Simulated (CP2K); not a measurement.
# SiH (SMILES [SiH]): UPade/SZV-MOLOPT-SR-GTH (core potential)

What is the vertical doublet–quartet gap of SiH at UPade/SZV-MOLOPT-SR-GTH (core potential)? 

The results are computed with CP2K 2026.2.

**1. Starting point**

SiH: 2 atoms, total charge 0, spin state doublet. As SMILES, `[SiH]`. The coordinates come from a PBE0-D4/def2-TZVP relaxation.

Bond lengths: Si1–H2 1.532 Å.

**2. A single-point energy at UPade/SZV-MOLOPT-SR-GTH (core potential)**

Contents of molecule.inp:

```
&GLOBAL
  PROJECT_NAME molecule
  RUN_TYPE ENERGY
  PRINT_LEVEL MEDIUM
&END GLOBAL

&FORCE_EVAL
  METHOD Quickstep
  &DFT
    BASIS_SET_FILE_NAME BASIS_MOLOPT
    POTENTIAL_FILE_NAME GTH_POTENTIALS
    CHARGE 0
    MULTIPLICITY 2
    UNRESTRICTED_KOHN_SHAM T
    ! Quickstep
    &QS
      METHOD GPW
      EPS_DEFAULT 1.0E-10
    &END QS
    ! plane-wave cutoff in Ry
    &MGRID
      CUTOFF 400
      REL_CUTOFF 50
      NGRIDS 4
    &END MGRID
    &POISSON
      PERIODIC NONE
      POISSON_SOLVER WAVELET
    &END POISSON
    ! SCF settings
    &SCF
      SCF_GUESS ATOMIC
      EPS_SCF 1.0E-06
      MAX_SCF 50
      &OT ON
        MINIMIZER DIIS
        PRECONDITIONER FULL_ALL
      &END OT
      &OUTER_SCF
        EPS_SCF 1.0E-06
        MAX_SCF 5
      &END OUTER_SCF
    &END SCF
    &XC
      &XC_FUNCTIONAL PADE
      &END XC_FUNCTIONAL
    &END XC
    ! extra output
    &PRINT
      &MOMENTS
        PERIODIC F
        REFERENCE COM
        MAX_MOMENT 1
      &END MOMENTS
      &MO_CUBES
        NLUMO 1
        NHOMO -1
        WRITE_CUBE F
      &END MO_CUBES
      &HIRSHFELD OFF
      &END HIRSHFELD
    &END PRINT
  &END DFT
  &SUBSYS
    ! vacuum box
    &CELL
      ABC [angstrom] 11.5 11.5 11.5
      PERIODIC NONE
    &END CELL
    &COORD
      Si     0.000000     0.000000    -0.007580
      H      0.000000     0.000000     1.524140
    &END COORD
    &TOPOLOGY
      &CENTER_COORDINATES
      &END CENTER_COORDINATES
    &END TOPOLOGY
    &KIND Si
      BASIS_SET SZV-MOLOPT-SR-GTH-q4
      POTENTIAL GTH-PADE-q4
    &END KIND
    &KIND H
      BASIS_SET SZV-MOLOPT-SR-GTH-q1
      POTENTIAL GTH-PADE-q1
    &END KIND
  &END SUBSYS
&END FORCE_EVAL
```

Launch:

```bash
OMP_NUM_THREADS=1 cp2k.psmp molecule.inp > molecule.out
```

Standard output, shortened:

```text
CP2K| version string:                                       CP2K version 2026.2
[...]
 GLOBAL| Method name                                                        CP2K
[...]
 GLOBAL| Run type                                                         ENERGY
[...]
 DFT| Spin unrestricted (spin-polarized) Kohn-Sham calculation               UKS
 DFT| Multiplicity                                                             2
[...]
 DFT| Charge                                                                   0
[...]
 FUNCTIONAL| PADE:
 QS| Method:                                                                 GPW
[...]
 QS| Density cutoff [a.u.]:                                                200.0
[...]
 QS| Relative density cutoff [a.u.]:                                        25.0
[...]
                             - Atoms:                                          2
[...]
                             - Spherical basis functions:                      5
[...]
 Number of electrons:                                                          3
[...]
     1 OT DIIS     0.15E+00    2.2     0.13878977        -4.2182856792 -4.22E+00
[...]
    17 OT DIIS     0.15E+00    2.0     0.00000036        -4.3290585136 -1.73E-11
  *** SCF run converged in    17 steps ***
[...]
  Overlap energy of the core charge distribution:               0.00000000292080
  Self energy of the core charge distribution:                -11.66846638701042
  Core Hamiltonian energy:                                      2.73205758854221
  Hartree energy:                                               6.04329665535467
  Exchange-correlation energy:                                 -1.43594637340896
  Total energy:                                                -4.32905851360170
[...]
                     Mulliken Population Analysis
 #  Atom  Element  Kind  Atomic population (alpha,beta) Net charge  Spin moment
       1     Si       1         2.528919     1.499681    -0.028599     1.029238
       2     H        2         0.471081     0.500319     0.028599    -0.029238
 # Total charge and spin        3.000000     2.000000     0.000000     1.000000
[...]
  Dipole moment [Debye]
    X= -0.5237121E-06 Y=  0.2406527E-06 Z=  0.1150815E+01  Total=      1.1508147
[...]
 HOMO - LUMO gap [eV] :    2.138924
 ENERGY| Total FORCE_EVAL ( QS ) energy [hartree]             -4.329058513601697
[...]
```

It took 38 s on 1 thread of Arm Neoverse V1, shared host; peak memory 1.1 GiB.

**3. The quartet**

Contents of qs.inp:

```
&FORCE_EVAL
    METHOD Quickstep
    &DFT
        BASIS_SET_FILE_NAME BASIS_MOLOPT
        POTENTIAL_FILE_NAME GTH_POTENTIALS
        MULTIPLICITY 4
        SPIN_POLARIZED T
        &QS
            METHOD GPW
            EPS_DEFAULT 1.0E-10
        &END QS
        &MGRID
            CUTOFF 400
            REL_CUTOFF 50
            NGRIDS 4
        &END MGRID
        &POISSON
            PERIODIC NONE
            POISSON_SOLVER WAVELET
        &END POISSON
        &SCF
            SCF_GUESS ATOMIC
            EPS_SCF 1.0E-06
            MAX_SCF 30
            &OT
                MINIMIZER DIIS
                PRECONDITIONER FULL_ALL
            &END OT
            &OUTER_SCF
                EPS_SCF 1.0E-06
                MAX_SCF 8
            &END OUTER_SCF
        &END SCF
        &XC
            &XC_FUNCTIONAL PADE
            &END XC_FUNCTIONAL
        &END XC
        &PRINT
            &MOMENTS
                PERIODIC F
                REFERENCE COM
                MAX_MOMENT 1
            &END MOMENTS
            &MO_CUBES
                NLUMO 1
                NHOMO -1
                WRITE_CUBE F
            &END MO_CUBES
            &HIRSHFELD OFF
            &END HIRSHFELD
        &END PRINT
    &END DFT
    &SUBSYS
        &CELL
            ABC 11.5 11.5 11.5
            PERIODIC NONE
        &END CELL
        &COORD
            UNIT bohr
            Si     0.0000000     0.0000000    -0.0143241
            H      0.0000000     0.0000000     2.8802072
        &END COORD
        &TOPOLOGY
            &CENTER_COORDINATES
            &END CENTER_COORDINATES
        &END TOPOLOGY
        &KIND Si
            BASIS_SET SZV-MOLOPT-SR-GTH-q4
            POTENTIAL GTH-PADE-q4
        &END KIND
        &KIND H
            BASIS_SET SZV-MOLOPT-SR-GTH-q1
            POTENTIAL GTH-PADE-q1
        &END KIND
    &END SUBSYS
&END FORCE_EVAL

&GLOBAL
    PROJECT_NAME qs
    RUN_TYPE ENERGY
    PRINT_LEVEL MEDIUM
&END GLOBAL
```

Launch:

```bash
OMP_NUM_THREADS=1 cp2k.psmp -i qs.inp -o qs.out
```

Standard output, shortened:

```text
CP2K| version string:                                       CP2K version 2026.2
[...]
 GLOBAL| Method name                                                        CP2K
[...]
 GLOBAL| Run type                                                         ENERGY
[...]
 DFT| Spin unrestricted (spin-polarized) Kohn-Sham calculation               UKS
 DFT| Multiplicity                                                             4
[...]
 DFT| Charge                                                                   0
[...]
 FUNCTIONAL| PADE:
 QS| Method:                                                                 GPW
[...]
 QS| Density cutoff [a.u.]:                                                200.0
[...]
 QS| Relative density cutoff [a.u.]:                                        25.0
[...]
                             - Atoms:                                          2
[...]
                             - Spherical basis functions:                      5
[...]
 Number of electrons:                                                          4
[...]
     1 OT DIIS     0.15E+00    2.2     0.15489751        -4.2039404072 -4.20E+00
[...]
    13 OT DIIS     0.15E+00    2.1     0.00000033        -4.2865839533 -5.17E-12
  *** SCF run converged in    13 steps ***
[...]
  Overlap energy of the core charge distribution:               0.00000000292080
  Self energy of the core charge distribution:                -11.66846638701042
  Core Hamiltonian energy:                                      2.72775651904569
  Hartree energy:                                               6.10044242065215
  Exchange-correlation energy:                                 -1.44631650892620
  Total energy:                                                -4.28658395331798
[...]
                     Mulliken Population Analysis
 #  Atom  Element  Kind  Atomic population (alpha,beta) Net charge  Spin moment
       1     Si       1         3.492768     0.634009    -0.126777     2.858759
       2     H        2         0.507232     0.365991     0.126777     0.141241
 # Total charge and spin        4.000000     1.000000     0.000000     3.000000
[...]
  Dipole moment [Debye]
    X= -0.6987615E-06 Y=  0.1193564E-05 Z=  0.2306338E+00  Total=      0.2306338
[...]
 HOMO - LUMO gap [eV] :    5.897954
 ENERGY| Total FORCE_EVAL ( QS ) energy [hartree]             -4.286583953317976
[...]
```

Run time: 29 s. Hardware: 1 thread of Arm Neoverse V1, shared host; peak memory 1.1 GiB.

**4. Results**

Level: UPade/SZV-MOLOPT-SR-GTH (core potential).

| quantity | value |
| --- | --- |
| doublet: total energy | -4.32906 Eh |
| doublet: dipole moment | 1.15 D |
| doublet: HOMO energy (highest over α and β) | -3.19 eV |
| doublet: ⟨S²⟩ | 0.751 |
| quartet: total energy | -4.28658 Eh |
| quartet: dipole moment | 0.23 D |
| quartet: HOMO energy (highest over α and β) | -3.82 eV |
| quartet: ⟨S²⟩ | 3.750 |
| vertical energy of the quartet above the doublet | 1.156 eV |

In words: At this shape the quartet lies 1.16 eV (27 kcal/mol) above the doublet. In a minimal basis such a difference can be off by several eV, whatever the method.
